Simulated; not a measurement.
This script for a ladder of basis sets of C₂H₄O, SMILES C=CO with the program, Python API holds a mistake.

`basis_c2h4o.py`:
```python
'''How the energy of C2H4O converges with the basis.'''

import dft

GEOMETRY = '''
C    -0.82620    0.26470   -0.47570
C     0.17340    0.04790    0.28580
O     1.08420   -0.87250   -0.07900
H    -0.93850   -0.20340   -1.43140
H    -1.61350    1.03910   -0.21640
H     0.36330    0.55840    1.23120
H     1.81850   -0.90210    0.63970
'''

c2h4o = dft.Crystal.molecule()
for line in GEOMETRY.strip().splitlines():
    symbol, *xyz = line.split()
    c2h4o = c2h4o.atom(symbol, [float(v) for v in xyz])

calculation = c2h4o.calculation().correlation('mp2').charge(1)

energies = {}
for basis in ['cc-pVDZ', 'cc-pVTZ']:
    report = calculation.basis(gaussian=basis).run().report
    size = report['n_frozen'] + report['n_occupied'][0] + report['n_virtual'][0]
    energies[basis] = (report['reference_energy_ev'] / 27.211386246, report['free_energy_ev'] / 27.211386246)
    print(f'{basis:14s} {size:4d} orbitals  reference {energies[basis][0]:14.6f} Ha  total {energies[basis][1]:14.6f} Ha')

# two-point extrapolation: the basis-set error of the correlation energy falls as X^-3
small, large = (energies[b][1] - energies[b][0] for b in ('cc-pVDZ', 'cc-pVTZ'))
limit = (3 ** 3 * large - 2 ** 3 * small) / (3 ** 3 - 2 ** 3)
print(f'correlation energy: {small:.6f} and {large:.6f} Ha, extrapolated {limit:.6f} Ha')
print(f'share caught by the larger set: {100 * large / limit:.1f} %')
```

`python basis_c2h4o.py` gives:
```text
cc-pVDZ          62 orbitals  reference    -152.589974 Ha  total    -153.014237 Ha
cc-pVTZ         146 orbitals  reference    -152.636893 Ha  total    -153.165285 Ha
correlation energy: -0.424263 and -0.528393 Ha, extrapolated -0.572237 Ha
share caught by the larger set: 92.3 %
```

The script ran to its end, but the result can't be trusted. Why?

The fault: the net charge is wrong for this system. The correction:

```diff
--- before
+++ after
@@ -19,3 +19,3 @@
 
-calculation = c2h4o.calculation().correlation('mp2').charge(1)
+calculation = c2h4o.calculation().correlation('mp2')
```

After the fix:

```console
$ python basis_c2h4o.py
cc-pVDZ          62 orbitals  reference    -152.892009 Ha  total    -153.348503 Ha
cc-pVTZ         146 orbitals  reference    -152.941002 Ha  total    -153.511624 Ha
correlation energy: -0.456495 and -0.570622 Ha, extrapolated -0.618675 Ha
share caught by the larger set: 92.2 %
```

Notes:
- The drop along the ladder measures the basis error, and is no property of the molecule.
- The geometry is a force-field or estimated start, not a minimum of this method, and the last set is no limit. Much of the fall in a total is atomic energy, which cancels in bond and reaction energies.
- Inner cores stay frozen, so this is valence correlation.
- An extrapolation from small basis sets is rough.
- Hardware and time: 2.5 s on 1 thread of Arm Neoverse V1, on a shared host, peak memory 0.26 GiB.
